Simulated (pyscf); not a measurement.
Atom transfer: F–CH₂–F + Cl• → F–Cl + •H₂C–F

Gas phase, doublet surface, charge 0. Bonds broken: F1–C2. Bonds formed: F1–Cl6. Structures and frequencies: ωB97X-D3(BJ)/def2-SVP in PySCF. MP2 and CC: frozen core, UHF for open shells. ΔMP2 is the change of the MP2 total energy from the triple- to the quadruple-zeta basis.

Transition state (Å):

```xyz
6

F     -0.5418     0.9714    -0.4427
C     -1.6237    -0.7736     0.3765
F     -1.2773    -1.7918    -0.3893
H     -2.6152    -0.3563     0.1835
H     -1.1296    -0.7286     1.3503
Cl     0.3266     2.3214    -1.1089
```

One imaginary mode, 448i cm⁻¹; descent along it reached the two sides named.

```csv
bond,change,reactant side (Å),saddle,product side
F1–C2,breaks,1.360,2.211,3.0
F1–Cl6,forms,2.7,1.738,1.646
```

Electronic energies relative to the separated reactants (eV):

```csv
level,barrier,reaction energy,reverse barrier
ωB97X-D3(BJ)/def2-TZVP,2.85,+2.65,0.20
PBE/def2-TZVP,2.04,+2.34,-0.30
r²SCAN/def2-TZVP,2.28,+2.50,-0.22
B3LYP-D3(BJ)/def2-TZVP,2.45,+2.56,-0.11
PBE0-D3(BJ)/def2-TZVP,2.58,+2.60,-0.02
M06-2X/def2-TZVP,2.86,+2.72,0.14
ωB97M-D3(BJ)/def2-TZVP,2.78,+2.62,0.16
HF/def2-TZVP,3.76,+3.18,0.58
MP2/def2-QZVPP,3.38,+2.77,0.61
CCSD/def2-TZVPP,3.17,+2.85,0.32
CCSD(T)/def2-TZVPP,3.02,+2.78,0.24
CCSD(T)/def2-TZVPP + ΔMP2(QZVPP),2.95,+2.70,0.25
```

With CCSD(T)/def2-TZVPP + ΔMP2(QZVPP) energies and thermal terms (ideal gas, 1 atm, RRHO with modes under 100 cm⁻¹ raised to 100, one conformer, R ln 2 for chiral ones without a mode under 150 cm⁻¹), in eV:

| T (K) | ΔH‡ | ΔG‡ | ΔH | ΔG |
|---|---|---|---|---|
| 298 | 2.81 | 3.04 | +2.55 | +2.40 |
| 600 | 2.84 | 3.27 | +2.57 | +2.25 |
| 900 | 2.86 | 3.48 | +2.57 | +2.08 |
| 1200 | 2.86 | 3.68 | +2.56 | +1.92 |

At PBE, r²SCAN, B3LYP-D3(BJ), PBE0-D3(BJ) this geometry lies under the product side: in single points on another level's saddle the reverse barrier vanishes, and the forward threshold there is about the reaction energy. The same reactants have a lower exit, to HF + F–CH•–Cl (barrier +2.17 eV at ωB97M-D3(BJ)/def2-TZVP, against +2.78 eV here). This is the saddle that the search found; another between the same sides may lie lower. The angle at the transferred F is 179°. The CCSD(T) − MP2 part came from the unnamed code, without density fitting, on the same reference. A UHF reference is spin-contaminated (<S²> up to 0.92), which harms MP2 most. Left out: orbital degeneracy and the spin-orbit lowering of Cl.
